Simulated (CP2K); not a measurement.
**C3H3N (Z-propargylimine) at HF/3-21G**

What is the energy change on altering one bond length of C3H3N (Z-propargylimine) at HF/3-21G? 

The calculation is run with CP2K 2026.2.

3 further runs of the same task are left out: 3 that didn't finish.

## 1. The molecule

C3H3N has 7 atoms, charge 0, and is taken as a singlet. SMILES: `[H]/N=C\C#C`. Geometry: relaxed at PBE0-D4/def2-TZVP.

Bond lengths: N2–C3 1.269 Å, C3–C4 1.430 Å, C4–C5 1.202 Å, H1–N2 1.021 Å, C3–H6 1.092 Å, C5–H7 1.065 Å. Angles: N2–C3–C4 126.0°, C3–C4–C5 179.5°, N2–C3–H6 118.1°, C4–C3–H6 115.9°, H1–N2–C3 110.5°, C4–C5–H7 179.6°.

## 2. The energy at HF/3-21G

run.inp

```
&global
    project_name run
    run_type ENERGY
    print_level MEDIUM
&end
&force_eval
    method QUICKSTEP
    &dft
        basis_set_file_name ./3_21g.basis
        potential_file_name POTENTIAL
        &qs
            method GAPW
            eps_default 1.0E-10
        &end
        &mgrid
            cutoff 280
            rel_cutoff 50
            ngrids 4
        &end
        &poisson
            periodic NONE
            poisson_solver MULTIPOLE
        &end
        &scf
            scf_guess ATOMIC
            eps_scf 1.0E-07
            max_scf 150
            added_mos 10
            &diagonalization
                algorithm STANDARD
            &end
            &mixing
                method DIRECT_P_MIXING
                alpha 0.4
            &end
        &end
        &xc
            &xc_functional NONE
            &end
            &hf
                fraction 1
                &screening
                    eps_schwarz 1.0E-10
                &end
                &memory
                    max_memory 1050
                &end
            &end
        &end
        &print
            &moments
                periodic F
                reference COM
                max_moment 1
            &end
            &mo ON
                energies T
                occupation_numbers T
                ndigits 6
                &each
                    qs_scf 0
                &end
                add_last NUMERIC
            &end
            &lowdin ON
            &end
            &hirshfeld OFF
            &end
        &end
    &end
    &subsys
        &cell
            abc 9.3 10.4 10.5
            periodic NONE
        &end
        &coord
            H      4.801095     3.487420     5.795360
            N      5.329985     3.994170     6.507020
            C      5.278525     5.243750     6.292850
            C      4.587465     5.885330     5.217550
            C      4.009745     6.433970     4.317220
            H      5.804585     5.906130     6.983200
            H      3.495415     6.912580     3.516800
        &end
        &kind H
            basis_set 3-21G
            potential ALL
            lebedev_grid 194
            radial_grid 100
        &end
        &kind N
            basis_set 3-21G
            potential ALL
            lebedev_grid 194
            radial_grid 100
        &end
        &kind C
            basis_set 3-21G
            potential ALL
            lebedev_grid 194
            radial_grid 100
        &end
    &end
&end
```

Run with:

```sh
$ OMP_NUM_THREADS=1 cp2k.psmp -i run.inp -o run.out
```

Output, cut to the lines that bear on the results:

```text
CP2K| version string:                                       CP2K version 2026.2
[...]
 GLOBAL| Method name                                                        CP2K
[...]
 GLOBAL| Run type                                                         ENERGY
[...]
 DFT| Spin restricted Kohn-Sham (RKS) calculation                            RKS
 DFT| Multiplicity                                                             1
[...]
 DFT| Charge                                                                   0
[...]
 QS| Method:                                                                GAPW
[...]
 QS| Density cutoff [a.u.]:                                                140.0
[...]
 QS| Relative density cutoff [a.u.]:                                        25.0
[...]
                             - Atoms:                                          7
[...]
                             - Spherical basis functions:                     42
[...]
 Number of electrons:                                                         28
[...]
     1 P_Mix/Diag. 0.40E+00    0.5     0.75324816      -170.0445006041 -1.70E+02
[...]
    24 DIIS/Diag.  0.20E-06    0.2     0.00000009      -168.7508500866 -2.27E-13
  *** SCF run converged in    24 steps ***
[...]
  Overlap energy of the core charge distribution:               0.00007060548570
  Self energy of the core charge distribution:               -139.36923847694641
  Core Hamiltonian energy:                                    -27.48905603493754
  Hartree energy:                                              53.89795021936126
  Exchange-correlation energy:                                  0.00000000000000
  Hartree-Fock Exchange energy:                               -23.01869361555259
[...]
                     Mulliken Population Analysis
 #  Atom  Element  Kind  Atomic population                           Net charge
       1     H        1          0.699069                              0.300931
       2     N        2          7.571570                             -0.571570
       3     C        3          5.824181                              0.175819
       4     C        3          6.179307                             -0.179307
       5     C        3          6.350563                             -0.350563
       6     H        1          0.734556                              0.265444
       7     H        1          0.640754                              0.359246
 # Total charge                             28.000000                  0.000000
[...]
  Dipole moment [Debye]
    X= -0.1149183E+01 Y=  0.1287504E+01 Z= -0.1811610E+01  Total=      2.5020431
 ENERGY| Total FORCE_EVAL ( QS ) energy [hartree]           -168.750850086623075
[...]
```

It took 6.9 s on 1 thread of Arm Neoverse V1, shared host; peak memory 0.52 GiB.

## 3. The distorted shape

molecule.inp

```
&GLOBAL
 PROJECT_NAME molecule
 RUN_TYPE ENERGY
 PRINT_LEVEL MEDIUM
&END GLOBAL

&FORCE_EVAL
 METHOD Quickstep
 &DFT
  BASIS_SET_FILE_NAME ./3_21g.basis
  POTENTIAL_FILE_NAME POTENTIAL
  &QS
   METHOD GAPW
   EPS_DEFAULT 1.0E-10
  &END QS
  &MGRID
   CUTOFF 280
   REL_CUTOFF 50
   NGRIDS 4
  &END MGRID
  &POISSON
   PERIODIC NONE
   POISSON_SOLVER MULTIPOLE
  &END POISSON
  &SCF
   SCF_GUESS ATOMIC
   EPS_SCF 1.0E-07
   MAX_SCF 150
   ADDED_MOS 5
   &DIAGONALIZATION
    ALGORITHM STANDARD
   &END DIAGONALIZATION
   &MIXING
    METHOD DIRECT_P_MIXING
    ALPHA 0.4
   &END MIXING
  &END SCF
  &XC
   &XC_FUNCTIONAL NONE
   &END XC_FUNCTIONAL
   &HF
    FRACTION 1
    &SCREENING
     EPS_SCHWARZ 1.0E-10
    &END SCREENING
    &MEMORY
     MAX_MEMORY 1050
    &END MEMORY
   &END HF
  &END XC
  &PRINT
   &MOMENTS
    PERIODIC F
    REFERENCE COM
    MAX_MOMENT 1
   &END MOMENTS
   &MO ON
    ENERGIES T
    OCCUPATION_NUMBERS T
    NDIGITS 6
    &EACH
     QS_SCF 0
    &END EACH
    ADD_LAST NUMERIC
   &END MO
   &LOWDIN ON
   &END LOWDIN
   &HIRSHFELD OFF
   &END HIRSHFELD
  &END PRINT
 &END DFT
 &SUBSYS
  &CELL
   ABC 9.9 10.4 11.3
   PERIODIC NONE
  &END CELL
  &COORD
   H      4.785460     3.487420     5.781151
   N      5.314350     3.994170     6.492811
   C      5.262890     5.243750     6.278641
   C      4.571830     5.885330     5.203341
   C      3.994110     6.433970     4.303011
   H      6.420220     6.700984     7.797409
   H      3.479780     6.912580     3.502591
  &END COORD
  &KIND H
   BASIS_SET 3-21G
   POTENTIAL ALL
   LEBEDEV_GRID 194
   RADIAL_GRID 100
  &END KIND
  &KIND N
   BASIS_SET 3-21G
   POTENTIAL ALL
   LEBEDEV_GRID 194
   RADIAL_GRID 100
  &END KIND
  &KIND C
   BASIS_SET 3-21G
   POTENTIAL ALL
   LEBEDEV_GRID 194
   RADIAL_GRID 100
  &END KIND
 &END SUBSYS
&END FORCE_EVAL
```

Run with:

```sh
$ OMP_NUM_THREADS=1 cp2k.psmp -i molecule.inp > molecule.out 2>&1
```

Output, cut to the lines that bear on the results:

```text
CP2K| version string:                                       CP2K version 2026.2
[...]
 GLOBAL| Method name                                                        CP2K
[...]
 GLOBAL| Run type                                                         ENERGY
[...]
 DFT| Spin restricted Kohn-Sham (RKS) calculation                            RKS
 DFT| Multiplicity                                                             1
[...]
 DFT| Charge                                                                   0
[...]
 QS| Method:                                                                GAPW
[...]
 QS| Density cutoff [a.u.]:                                                140.0
[...]
 QS| Relative density cutoff [a.u.]:                                        25.0
[...]
                             - Atoms:                                          7
[...]
                             - Spherical basis functions:                     42
[...]
 Number of electrons:                                                         28
[...]
     1 P_Mix/Diag. 0.40E+00    0.5     0.76633890      -169.6283122296 -1.70E+02
[...]
    25 DIIS/Diag.  0.13E-06    0.3     0.00000005      -168.5323514962 -8.53E-14
  *** SCF run converged in    25 steps ***
[...]
  Overlap energy of the core charge distribution:               0.00006976820181
  Self energy of the core charge distribution:               -139.36923847694641
  Core Hamiltonian energy:                                    -27.98404947262421
  Hartree energy:                                              54.37082214416134
  Exchange-correlation energy:                                  0.00000000000000
  Hartree-Fock Exchange energy:                               -22.73675990617986
[...]
  Dipole moment [Debye]
    X= -0.2022280E+01 Y=  0.6177330E+00 Z= -0.3001190E+01  Total=      3.6712873
 ENERGY| Total FORCE_EVAL ( QS ) energy [hartree]           -168.532351496181292
[...]
```

It took 7.8 s on 1 thread of Arm Neoverse V1, shared host; peak memory 0.57 GiB.

## 4. Results

Level: HF/3-21G.

| quantity | value |
| --- | --- |
| first shape: total energy | -168.75085 Eh |
| first shape: dipole moment | 2.50 D |
| first shape: HOMO energy | -10.62 eV |
| first shape: LUMO energy | 2.97 eV |
| first shape: HOMO–LUMO gap | 13.60 eV |
| distorted shape: total energy | -168.53235 Eh |
| distorted shape: dipole moment | 3.67 D |
| distorted shape: HOMO energy | -8.86 eV |
| distorted shape: LUMO energy | 0.02 eV |
| distorted shape: HOMO–LUMO gap | 8.88 eV |
| energy change with the C3–H6 bond stretched from 1.092 to 2.402 Å | 5.946 eV |

What this shows: One bond (distorted shape) is far stretched, which a spin-restricted single reference describes badly; a broken-symmetry solution may lie lower. With the C3–H6 bond stretched from 1.092 to 2.402 Å the energy rises by 5.95 eV (137 kcal/mol). The first shape isn't relaxed at this level, so the change isn't measured from a minimum. A restricted reference can't describe the breaking bond well at this length.
